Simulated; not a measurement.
Program: an electronic-structure code.

input.yaml

```yaml
crystal:
  periodic: [false, false, false]
  atoms:
    - { symbol: Al, position_ang: [0.392242, 0.0, 0.226491] }
    - { symbol: H, position_ang: [0.392521, -1.3e-05, 1.821877] }
    - { symbol: H, position_ang: [1.773973, -1.0e-05, -0.571053] }
    - { symbol: H, position_ang: [-0.989536, 2.2e-05, -0.571217] }
basis:
  gaussian: { orbitals: cc-pVDZ }
hamiltonian:
  xc: pbe0
  dispersion: d4
neb:
  order_check: false
  images: 7
  f_tol: 0.05
  max_iterations: 8
  final_atoms:
    - { symbol: Al, position: [-0.93721633, 0.00586768, 0.66374791] }
    - { symbol: H, position: [1.49383337, -0.00197079, 0.97707618] }
    - { symbol: H, position: [1.43998573, -0.00196427, 0.20272433] }
    - { symbol: H, position: [-0.42740277, -0.00193361, -0.93745042] }
  initial_path: idpp
```

Command:

```bash
$ dft run input.yaml --threads 1 --pin off --max-ram 2048MiB --backend cpu --events-out ev --progress --plain --runs-dir out
```

Question: What happens when this is run?

Answer: The input was rejected before any iteration.

```
Error: 4 input errors — fix all and re-run
  1. invalid value for `neb.final_atoms`: atom 0 takes position alone, and under basis.gaussian position_ang alone
  2. invalid value for `neb.final_atoms`: atom 1 takes position alone, and under basis.gaussian position_ang alone
  3. invalid value for `neb.final_atoms`: atom 2 takes position alone, and under basis.gaussian position_ang alone
  4. invalid value for `neb.final_atoms`: atom 3 takes position alone, and under basis.gaussian position_ang alone
```

The PBE0-D4/cc-pVDZ path search behind this (4 atoms in its input) lasted 0.02 s of wall time on one thread of Intel Xeon 6975P-C (Granite Rapids). The host was shared, and the program was a development build.
